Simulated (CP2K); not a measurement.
# A workflow on SiN2H5 (SMILES N[SiH]N), part 2 of 2

CP2K 2026.2. Earlier steps stand in the parts before.

## Step 6: The quartet: a structure relaxation at USVWN5/DZVP-MOLOPT-PBE0-GTH (core potential, ngrids 5) (run 5)

molecule.inp

```
&GLOBAL
  PROJECT_NAME molecule
  RUN_TYPE GEO_OPT
  PRINT_LEVEL LOW
&END GLOBAL

&FORCE_EVAL
  METHOD Quickstep
  &DFT
    BASIS_SET_FILE_NAME BASIS_MOLOPT_UZH
    POTENTIAL_FILE_NAME GTH_POTENTIALS
    MULTIPLICITY 4
    UKS T
    &QS
      METHOD GAPW_XC
      EPS_DEFAULT 1.0E-10
    &END QS
    &MGRID
      CUTOFF 280
      REL_CUTOFF 60
      NGRIDS 5
    &END MGRID
    &POISSON
      PERIODIC NONE
      POISSON_SOLVER MULTIPOLE
    &END POISSON
    &SCF
      SCF_GUESS ATOMIC
      EPS_SCF 1.0E-06
      MAX_SCF 40
      &OT
        MINIMIZER DIIS
        PRECONDITIONER FULL_ALL
      &END OT
      &OUTER_SCF
        EPS_SCF 1.0E-06
        MAX_SCF 6
      &END OUTER_SCF
    &END SCF
    &XC
      &XC_FUNCTIONAL
        &LDA_X
        &END LDA_X
        &LDA_C_VWN
        &END LDA_C_VWN
      &END XC_FUNCTIONAL
    &END XC
    # extra output
    &PRINT
      &MOMENTS
        PERIODIC F
        REFERENCE COM
        MAX_MOMENT 1
      &END MOMENTS
      &MULLIKEN OFF
      &END MULLIKEN
      &HIRSHFELD OFF
      &END HIRSHFELD
    &END PRINT
  &END DFT
  &SUBSYS
    &CELL
      ABC 10.3 10.1 9.7
      PERIODIC NONE
    &END CELL
    &COORD
      N      4.303411     5.910685     4.156843
      Si     5.871158     5.873860     4.836524
      N      6.108765     4.237176     5.305483
      H      3.517445     5.387568     4.538903
      H      4.025285     6.583193     3.448305
      H      6.060578     6.611520     6.125681
      H      6.042199     3.486823     4.619049
      H      6.768820     4.004594     6.046130
    &END COORD
    &TOPOLOGY
      &CENTER_COORDINATES
      &END CENTER_COORDINATES
    &END TOPOLOGY
    &KIND N
      BASIS_SET DZVP-MOLOPT-PBE0-GTH-q5
      POTENTIAL GTH-PADE-q5
    &END KIND
    &KIND Si
      BASIS_SET DZVP-MOLOPT-PBE0-GTH-q4
      POTENTIAL GTH-PADE-q4
    &END KIND
    &KIND H
      BASIS_SET DZVP-MOLOPT-PBE0-GTH-q1
      POTENTIAL GTH-PADE-q1
    &END KIND
  &END SUBSYS
&END FORCE_EVAL

&MOTION
  &GEO_OPT
    OPTIMIZER BFGS
    MAX_ITER 60
    MAX_FORCE 4.5E-04
    RMS_FORCE 3.0E-04
  &END GEO_OPT
  # extra output
  &PRINT
    &TRAJECTORY
      &EACH
        GEO_OPT 1
      &END EACH
    &END TRAJECTORY
    &FORCES ON
      &EACH
        GEO_OPT 1
      &END EACH
    &END FORCES
    &RESTART OFF
    &END RESTART
    &RESTART_HISTORY OFF
    &END RESTART_HISTORY
  &END PRINT
&END MOTION
```

Command:

```
$ OMP_NUM_THREADS=2 cp2k.psmp -i molecule.inp > molecule.out 2>&1
```

Standard output:

```text
CP2K| version string:                                       CP2K version 2026.2
[...]
 GLOBAL| Method name                                                        CP2K
[...]
 GLOBAL| Run type                                                        GEO_OPT
[...]
                             - Atoms:                                          8
[...]
                             - Spherical basis functions:                     64
[...]
 Number of electrons:                                                         11
[...]
     1 OT DIIS     0.15E+00    0.6     0.09574052       -25.2036630485 -2.52E+01
[...]
  *** SCF run converged in    14 steps ***
[...]
 ENERGY| Total FORCE_EVAL ( QS ) energy [hartree]            -26.505591258753956
[...]
 OPT| Step number                                                              0
[...]
 OPT| Total energy [hartree]                                      -26.5055912588
[...]
 OPT| Step number                                                             58
[...]
 OPT| Total energy [hartree]                                      -26.5806978145
[...]
 OPT| Step number                                                             59
[...]
 OPT| Total energy [hartree]                                      -26.5806982152
[...]
     5 OT DIIS     0.15E+00    1.2     0.00000059       -26.5806982152 -7.17E-10
  *** SCF run converged in     5 steps ***
[...]
  Overlap energy of the core charge distribution:               0.00000036989988
  Self energy of the core charge distribution:                -66.08544053186002
  Core Hamiltonian energy:                                     19.10979545494177
  Hartree energy:                                              28.21750582205818
  Exchange-correlation energy:                                 -7.66552377862570
[...]
 ENERGY| Total FORCE_EVAL ( QS ) energy [hartree]            -26.580698215156684
[...]
```

Wall time 17 min (2 threads of Arm Neoverse V1, shared host); peak memory 0.66 GiB.

Steps, from the record of the run:

```
step  energy from the first frame kept (eV)
   0                                 0.0000
   3                                -0.8177
   6                                -1.0212
   9                                -1.2151
  12                                -1.3357
  15                                -1.4919
  18                                -1.5517
  21                                -1.5762
  24                                -1.6456
  27                                -1.7390
  30                                -1.8761
  33                                -1.9067
  36                                -2.0211
  39                                -2.0342
  42                                -2.0377
  45                                -2.0401
  48                                -2.0425
  51                                -2.0431
  54                                -2.0433
  57                                -2.0437
  59                                -2.0438
```

After the run. Bond lengths: N1–Si2 1.817 Å, Si2–N3 1.982 Å, N1–H4 1.022 Å, N1–H5 1.022 Å, Si2–H6 1.540 Å, N3–H7 1.030 Å, N3–H8 1.029 Å. Angles: N1–Si2–N3 76.1°, N1–Si2–H6 98.0°, N3–Si2–H6 174.1°, Si2–N1–H4 123.7°, Si2–N1–H5 123.8°, Si2–N3–H7 120.2°, Si2–N3–H8 120.1°, H4–N1–H5 110.7°, H7–N3–H8 108.9°.

## Step 7: Energy and forces at USVWN5/DZVP-MOLOPT-PBE0-GTH (core potential, ngrids 5) (run 6)

gas.inp

```
&GLOBAL
 PROJECT_NAME gas
 RUN_TYPE ENERGY_FORCE
 PRINT_LEVEL MEDIUM
&END GLOBAL

&FORCE_EVAL
 METHOD QUICKSTEP
 &DFT
  BASIS_SET_FILE_NAME BASIS_MOLOPT_UZH
  POTENTIAL_FILE_NAME GTH_POTENTIALS
  MULTIPLICITY 2
  UKS T
  ! Quickstep
  &QS
   METHOD GAPW_XC
   EPS_DEFAULT 1.0E-10
  &END QS
  ! plane-wave cutoff in Ry
  &MGRID
   CUTOFF 280
   REL_CUTOFF 60
   NGRIDS 5
  &END MGRID
  ! cluster boundary conditions
  &POISSON
   PERIODIC NONE
   POISSON_SOLVER MULTIPOLE
  &END POISSON
  ! SCF settings
  &SCF
   SCF_GUESS ATOMIC
   EPS_SCF 1.0E-06
   MAX_SCF 40
   &OT
    MINIMIZER DIIS
    PRECONDITIONER FULL_ALL
   &END OT
   &OUTER_SCF
    EPS_SCF 1.0E-06
    MAX_SCF 2
   &END OUTER_SCF
  &END SCF
  &XC
   &XC_FUNCTIONAL
    &LDA_X
    &END LDA_X
    &LDA_C_VWN
    &END LDA_C_VWN
   &END XC_FUNCTIONAL
  &END XC
  &PRINT
   &MOMENTS
    PERIODIC F
    REFERENCE COM
    MAX_MOMENT 1
   &END MOMENTS
   &MO_CUBES
    NLUMO 2
    NHOMO -1
    WRITE_CUBE F
   &END MO_CUBES
   &HIRSHFELD OFF
   &END HIRSHFELD
  &END PRINT
 &END DFT
 &SUBSYS
  ! box in angstrom
  &CELL
   ABC 9.6 11 9.5
   PERIODIC NONE
  &END CELL
  &COORD
   N      4.563112     5.801357     4.632862
   Si     6.358288     6.009802     4.817456
   N      6.022345     4.174652     5.485706
   H      4.125989     5.319106     3.845016
   H      3.894785     5.928077     5.395624
   H      6.463841     7.445240     4.270182
   H      5.759714     3.425256     4.830456
   H      5.520469     4.032317     6.373004
  &END COORD
  &TOPOLOGY
   &CENTER_COORDINATES
   &END CENTER_COORDINATES
  &END TOPOLOGY
  &KIND N
   BASIS_SET DZVP-MOLOPT-PBE0-GTH-q5
   POTENTIAL GTH-PADE-q5
  &END KIND
  &KIND Si
   BASIS_SET DZVP-MOLOPT-PBE0-GTH-q4
   POTENTIAL GTH-PADE-q4
  &END KIND
  &KIND H
   BASIS_SET DZVP-MOLOPT-PBE0-GTH-q1
   POTENTIAL GTH-PADE-q1
  &END KIND
 &END SUBSYS
 ! extra output
 &PRINT
  &FORCES ON
  &END FORCES
 &END PRINT
&END FORCE_EVAL
```

Command:

```
$ OMP_NUM_THREADS=2 cp2k.psmp gas.inp > gas.out
```

Standard output:

```text
CP2K| version string:                                       CP2K version 2026.2
[...]
 GLOBAL| Method name                                                        CP2K
[...]
 GLOBAL| Run type                                                   ENERGY_FORCE
[...]
 DFT| Spin unrestricted (spin-polarized) Kohn-Sham calculation               UKS
 DFT| Multiplicity                                                             2
[...]
 DFT| Charge                                                                   0
[...]
 FUNCTIONAL| LDA_X:
[...]
 FUNCTIONAL| LDA_C_VWN:
[...]
 QS| Method:                                                             GAPW_XC
[...]
 QS| Density cutoff [a.u.]:                                                140.0
[...]
 QS| Relative density cutoff [a.u.]:                                        30.0
[...]
                             - Atoms:                                          8
[...]
                             - Spherical basis functions:                     64
[...]
 Number of electrons:                                                         10
[...]
     1 OT DIIS     0.15E+00    1.4     0.07812502       -25.4891046821 -2.55E+01
[...]
    40 OT DIIS     0.15E+00    0.7     0.00000075       -26.5936221749 -1.35E-09
  *** SCF run converged in    40 steps ***
[...]
  Overlap energy of the core charge distribution:               0.00000036989707
  Self energy of the core charge distribution:                -66.08544053186002
  Core Hamiltonian energy:                                     19.03264178347687
  Hartree energy:                                              28.26696904305524
  Exchange-correlation energy:                                 -7.64798246843063
[...]
 HOMO - LUMO gap [eV] :    1.759510
[...]
 ENERGY| Total FORCE_EVAL ( QS ) energy [hartree]            -26.593622175050591
[...]
```

Wall time 89 s (2 threads of Arm Neoverse V1, shared host); peak memory 0.64 GiB.

## Step 8: What came out

The summary covers parts 1 to 2.

| quantity | value |
| --- | --- |
| run 1, USVWN5/DZVP-MOLOPT-PBE0-GTH: total energy at the end | -26.74427 Eh |
| run 1, USVWN5/DZVP-MOLOPT-PBE0-GTH: dipole moment | 1.00 D |
| run 1, USVWN5/DZVP-MOLOPT-PBE0-GTH: ⟨S²⟩ | 0.751 |
| quartet, run 4: total energy | -26.50559 Eh |
| quartet, run 4: dipole moment | 3.31 D |
| quartet, run 4: HOMO energy (highest over α and β) | -0.17 eV |
| quartet, run 4: ⟨S²⟩ | 3.753 |
| quartet, run 4: largest force on an atom | 4.524 eV/Å |
| quartet, run 5: total energy at the end | -26.58070 Eh |
| quartet, run 5: dipole moment | 4.11 D |
| quartet, run 5: ⟨S²⟩ | 3.754 |
| run 6, USVWN5/DZVP-MOLOPT-PBE0-GTH: total energy | -26.59362 Eh |
| run 6, USVWN5/DZVP-MOLOPT-PBE0-GTH: dipole moment | 2.28 D |
| run 6, USVWN5/DZVP-MOLOPT-PBE0-GTH: HOMO energy (highest over α and β) | -3.71 eV |
| run 6, USVWN5/DZVP-MOLOPT-PBE0-GTH: LUMO energy (lowest over α and β) | -3.60 eV |
| run 6, USVWN5/DZVP-MOLOPT-PBE0-GTH: ⟨S²⟩ | 1.246 |
| run 6, USVWN5/DZVP-MOLOPT-PBE0-GTH: largest force on an atom | 3.711 eV/Å |
| quartet, run 2 | no result (not converged) |
| quartet, run 3 | no result (not converged) |
| adiabatic energy of the quartet above the doublet (no zero-point term) | 4.451 eV |

In words: The adiabatic energy of the quartet above the doublet (no zero-point term) is 4.45 eV (103 kcal/mol). The optimisation (run 1, USVWN5/DZVP-MOLOPT-PBE0-GTH) took 12 steps and changed the energy by -0.017 eV. The optimisation (quartet, run 5) took 59 steps and changed the energy by -2.044 eV. ⟨S²⟩ (run 6, USVWN5/DZVP-MOLOPT-PBE0-GTH) is 1.25 where a pure doublet has 0.75: the reference is spin-contaminated. 2 of the 6 runs did not end normally.
